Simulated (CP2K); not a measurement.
# BH2S (SMILES [BH]S): PM3

What is the vertical doublet–quartet gap of BH2S at PM3? 

The calculation is run with CP2K 2026.2.

4 further runs of the same task are left out: 3 that didn't finish, 1 set aside as unsound or not needed.

## Step 1: The molecule

BH2S has 4 atoms, charge 0, and is taken as a doublet. SMILES: `[BH]S`. The shape is that of a GFN2-xTB optimisation.

Bond lengths: B1–S2 1.721 Å, B1–H3 1.159 Å, S2–H4 1.355 Å. Angles: B1–S2–H4 103.9°, S2–B1–H3 129.6°.

## Step 2: The energy at PM3

Contents of job.inp:

```
&GLOBAL
 PROJECT_NAME job
 RUN_TYPE ENERGY
 PRINT_LEVEL MEDIUM
&END GLOBAL
&FORCE_EVAL
 METHOD QUICKSTEP
 &DFT
  MULTIPLICITY 2
  UKS T
  &QS
   METHOD PM3
   EPS_DEFAULT 1.0E-10
   &SE
    &COULOMB
     CUTOFF [angstrom] 50
     RC_RANGE [angstrom] 0
    &END COULOMB
    &EXCHANGE
     CUTOFF [angstrom] 50
     RC_RANGE [angstrom] 0
    &END EXCHANGE
   &END SE
  &END QS
  &POISSON
   PERIODIC NONE
   POISSON_SOLVER ANALYTIC
  &END POISSON
  &SCF
   SCF_GUESS ATOMIC
   EPS_SCF 1.0E-07
   MAX_SCF 40
   &OT
    MINIMIZER CG
    PRECONDITIONER FULL_SINGLE_INVERSE
   &END OT
   &OUTER_SCF
    EPS_SCF 1.0E-07
    MAX_SCF 10
   &END OUTER_SCF
  &END SCF
  &PRINT
   &MOMENTS
    PERIODIC F
    REFERENCE COM
    MAX_MOMENT 1
   &END MOMENTS
   &MO_CUBES
    NLUMO 3
    NHOMO -1
    WRITE_CUBE F
   &END MO_CUBES
   &HIRSHFELD OFF
   &END HIRSHFELD
  &END PRINT
 &END DFT
 &SUBSYS
  &CELL
   ABC 9 10.6 10
   PERIODIC NONE
  &END CELL
  &COORD
   B      4.990440     5.121415     5.985940
   S      4.566090     6.579215     5.174830
   H      4.851840     4.020785     5.648570
   H      4.009560     6.156205     4.014060
  &END COORD
 &END SUBSYS
&END FORCE_EVAL
```

Command:

```sh
$ OMP_NUM_THREADS=1 cp2k.psmp job.inp > job.out
```

The program printed:

```text
CP2K| version string:                                       CP2K version 2026.2
[...]
 GLOBAL| Method name                                                        CP2K
[...]
 GLOBAL| Run type                                                         ENERGY
[...]
                             - Atoms:                                          4
[...]
                             - Spherical basis functions:                     10
[...]
 Number of electrons:                                                          6
[...]
     1 OT CG       0.80E-01    0.0     0.17996321        -9.0316293374 -9.03E+00
[...]
     4 OT CG       0.75E+00    0.0     0.00000008       -10.0331497372 -8.35E-13
  *** SCF run converged in     4 steps ***
  Core-core repulsion energy [eV]:                            238.78712020203781
  Core Hamiltonian energy [eV]:                              -406.09142293162455
  Two-electron integral energy [eV]:                         -211.42317212093215
  Electronic energy [eV]:                                    -511.80300899209061
  Total energy [eV]:                                         -273.01588879005283
  Atomic reference energy [eV]:                               274.99281203256561
  Heat of formation [kcal/mol]:                                45.58893660596163
[...]
 SE_DIPOLE| Moment [Debye]          0.10989615       1.73066143       0.29545173
 SE_DIPOLE| Derivative [a.u.]       0.00000000       0.00000000       0.00000000
 *** WARNING in qs_scf_post_se.F:140 :: Printing of MO cube files not ***
 *** implemented for Semi-Empirical method.                           ***
 ENERGY| Total FORCE_EVAL ( QS ) energy [hartree]            -10.033149737229278
[...]
```

It took 2.5 s on 1 thread of Intel Xeon 6975P-C (Granite Rapids), shared host; peak memory 0.18 GiB.

## Step 3: The quartet at the same level

Contents of run.inp:

```
&FORCE_EVAL
  METHOD QUICKSTEP
  &DFT
    MULTIPLICITY 4
    LSD T
    &QS
      METHOD PM3
      EPS_DEFAULT 1.0E-10
      &SE
        &COULOMB
          CUTOFF [angstrom] 50
          RC_RANGE [angstrom] 0
        &END COULOMB
        &EXCHANGE
          CUTOFF [angstrom] 50
          RC_RANGE [angstrom] 0
        &END EXCHANGE
      &END SE
    &END QS
    &POISSON
      PERIODIC NONE
      POISSON_SOLVER ANALYTIC
    &END POISSON
    &SCF
      SCF_GUESS ATOMIC
      EPS_SCF 1.0E-07
      MAX_SCF 40
      &OT
        MINIMIZER CG
        PRECONDITIONER FULL_SINGLE_INVERSE
      &END OT
      &OUTER_SCF
        EPS_SCF 1.0E-07
        MAX_SCF 10
      &END OUTER_SCF
    &END SCF
    &PRINT
      &MOMENTS
        PERIODIC F
        REFERENCE COM
        MAX_MOMENT 1
      &END MOMENTS
      &MO_CUBES
        NLUMO 3
        NHOMO -1
        WRITE_CUBE F
      &END MO_CUBES
      &HIRSHFELD OFF
      &END HIRSHFELD
    &END PRINT
  &END DFT
  &SUBSYS
    &CELL
      ABC 9 10.6 10
      PERIODIC NONE
    &END CELL
    &COORD
      B      4.990440     5.121415     5.985940
      S      4.566090     6.579215     5.174830
      H      4.851840     4.020785     5.648570
      H      4.009560     6.156205     4.014060
    &END COORD
  &END SUBSYS
&END FORCE_EVAL

&GLOBAL
  PROJECT_NAME run
  RUN_TYPE ENERGY
  PRINT_LEVEL MEDIUM
&END GLOBAL
```

Command:

```sh
$ OMP_NUM_THREADS=1 cp2k.psmp -i run.inp -o run.out
```

The program printed:

```text
CP2K| version string:                                       CP2K version 2026.2
[...]
 GLOBAL| Method name                                                        CP2K
[...]
 GLOBAL| Run type                                                         ENERGY
[...]
                             - Atoms:                                          4
[...]
                             - Spherical basis functions:                     10
[...]
 Number of electrons:                                                          7
[...]
     1 OT CG       0.80E-01    0.0     0.15864293        -9.0793515679 -9.08E+00
[...]
    26 OT CG       0.58E+00    0.0     0.00000005        -9.9261610285 -3.30E-13
  *** SCF run converged in    26 steps ***
  Core-core repulsion energy [eV]:                            238.78712020203781
  Core Hamiltonian energy [eV]:                              -389.92552320443241
  Two-electron integral energy [eV]:                         -237.93234992994815
  Electronic energy [eV]:                                    -508.89169816940642
  Total energy [eV]:                                         -270.10457796736870
  Atomic reference energy [eV]:                               274.99281203256561
  Heat of formation [kcal/mol]:                               112.72536440520099
[...]
 SE_DIPOLE| Moment [Debye]         -0.54023332      -0.56530838      -1.13895387
 SE_DIPOLE| Derivative [a.u.]       0.00000000       0.00000000       0.00000000
 *** WARNING in qs_scf_post_se.F:140 :: Printing of MO cube files not ***
 *** implemented for Semi-Empirical method.                           ***
 ENERGY| Total FORCE_EVAL ( QS ) energy [hartree]             -9.926161028458310
[...]
```

Wall time 2.3 s (1 thread of Intel Xeon 6975P-C (Granite Rapids), shared host); peak memory 0.18 GiB.

## Step 4: Outcome

At PM3:

| quantity | value |
| --- | --- |
| doublet: total energy | -10.03315 Eh |
| doublet: dipole moment | 1.76 D |
| doublet: heat of formation | 45.6 kcal/mol |
| quartet: total energy | -9.92616 Eh |
| quartet: dipole moment | 1.38 D |
| quartet: heat of formation | 112.7 kcal/mol |
| vertical energy of the quartet above the doublet | 2.911 eV |

At this shape the quartet lies 2.91 eV (281 kJ/mol) above the doublet.
